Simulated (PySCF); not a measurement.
Gas-phase reaction: 2 CH₃SiH₂ + C₄H₈ (1-butene) = 2 (CH₃)₃Si

Energies from PySCF, thermal terms from the rigid-rotor harmonic-oscillator model, ideal gas at 1 bar. † marks an energy on the PBE0/def2-TZVP geometry and frequencies; other levels use their own. 6-31G* has spherical d functions here. Open shells (unrestricted): CH₃SiH₂ (multiplicity 2), (CH₃)₃Si (multiplicity 2); the rest are closed-shell singlets. B3LYP is the form with VWN-RPA correlation. CH₃SiH₂, (CH₃)₃Si: computed as isolated molecules; such fragments, hydroxides, amides, oligomers or adducts are transient or little studied in the gas.

B3LYP/def2-TZVP† gives ΔH°(298 K) = -207 kJ.

Task: What do HF/6-31G*, M06-2X/def2-TZVP†, PBE/def2-TZVP† give?

Result: HF/6-31G*: -182 kJ; M06-2X/def2-TZVP†: -237 kJ; PBE/def2-TZVP†: -230 kJ. For scale, ΔH°(298 K) is -207 kJ at this level, -235 kJ at ωB97M-V/def2-TZVP†, and runs from -259 to -30 kJ over the 19 levels computed.
